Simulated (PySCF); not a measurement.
Isomers of C3H2ClF, one GFN2-xTB conformer each. Single-point energies are computed at PBE0/pcSseg-1 (PySCF, gas phase, no added dispersion term), electronic only.

```json
{"SMILES": "C=C=C(F)Cl", "GFN2-xTB relative energy (kJ/mol)": "0.0"}
{"SMILES": "FC1=C(Cl)C1", "GFN2-xTB relative energy (kJ/mol)": "67.3"}
{"SMILES": "FC1(Cl)C=C1", "GFN2-xTB relative energy (kJ/mol)": "51.4"}
```

Problem. What does PBE0/pcSseg-1 give for the same structures?

Solution. 
| SMILES | PBE0/pcSseg-1 E (Eh) | PBE0/pcSseg-1 (kJ/mol) | GFN2-xTB (kJ/mol) | point group |
| --- | --- | --- | --- | --- |
| C=C=C(F)Cl | -675.05212 | 0.0 | 0.0 | Cs |
| FC1(Cl)C=C1 | -675.04320 | 23.4 | 51.4 | Cs |
| FC1=C(Cl)C1 | -675.02216 | 78.6 | 67.3 | Cs |

Both levels put the same isomer lowest; measured from each level's own lowest isomer, the values differ by up to 28.0 kJ/mol (FC1(Cl)C=C1: 51.4 against 23.4). As drawn, the lowest has cumulated double bonds, which the highest lacks; the highest has a three-membered ring, which the lowest lacks.

Problem. Which frontier levels, dipoles and rotational constants go with these structures?

Solution. 
```csv
SMILES,"HOMO (eV, PBE0/pcSseg-1)",LUMO (eV),dipole (D),"A, B, C (MHz)"
C=C=C(F)Cl,-7.51,-1.20,2.15,"6645, 2846, 2020"
FC1(Cl)C=C1,-8.17,-0.85,2.95,"6754, 3669, 2780"
FC1=C(Cl)C1,-7.25,0.29,0.89,"9717, 2305, 1886"
```

Time and hardware: 3 timed runs behind this (PBE0/pcSseg-1 NMR shielding; inputs of 7 atoms) took 5.6 to 14 s of wall time each, on one thread of Arm Neoverse N1 (where recorded). Some hosts were shared with other jobs.
